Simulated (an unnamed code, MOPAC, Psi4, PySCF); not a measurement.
Noncovalent pair: HCl (SMILES Cl) (first 2 atoms) with HCl (SMILES Cl); geometry from B3LYP-D3(BJ)/def2-TZVP, rigid monomers moved along the line of their centres of mass till Cl1···H4 is 3.48 Å.
(charge 0, multiplicity 1):
```xyz
4

Cl    -0.16304     0.37939    -0.10163
H      0.96354    -0.22873    -0.19615
Cl     0.51282     0.07795     4.58464
H      0.13977     0.26328     3.36578
```

Monomers are frozen at their geometry in the pair; levels with a basis set take the counterpoise correction. Rows marked so take none.

Correlated levels freeze the cores. Rows in 6-31G* carry no dispersion term and start afresh at each structure (6-31G* with six Cartesian d functions). MP2/6-31G* freezes PySCF's default core. The state that PM7 reach isn't checked; PM7 holds dispersion and hydrogen-bond terms.

Codes used: unnamed code; MOPAC for PM7 (differences of heats of formation); Psi4 for SAPT; PySCF for 6-31G* rows, the dispersion terms. Each number belongs to the level named beside it.

| level | interaction energy (kcal/mol) |
|---|---|
| PM7 | -0.83 |
| PBE-D4/def2-TZVPPD | -1.08 |
| BP86/6-31G* (no counterpoise) | -0.63 |
| wB97M-V/def2-TZVPPD | -0.88 |
| MP2/6-31G* | ___ |
| MP2/6-31G* (no counterpoise) | -0.91 |
| MP2/aug-cc-pV(D+d)Z | -0.95 |
| CCSD/aug-cc-pV(D+d)Z | -0.84 |
| SAPT0/jun-cc-pV(D+d)Z | -0.84 |

Question: Complete the blanks.

Answer: 
- MP2/6-31G*, interaction energy (kcal/mol): -0.79
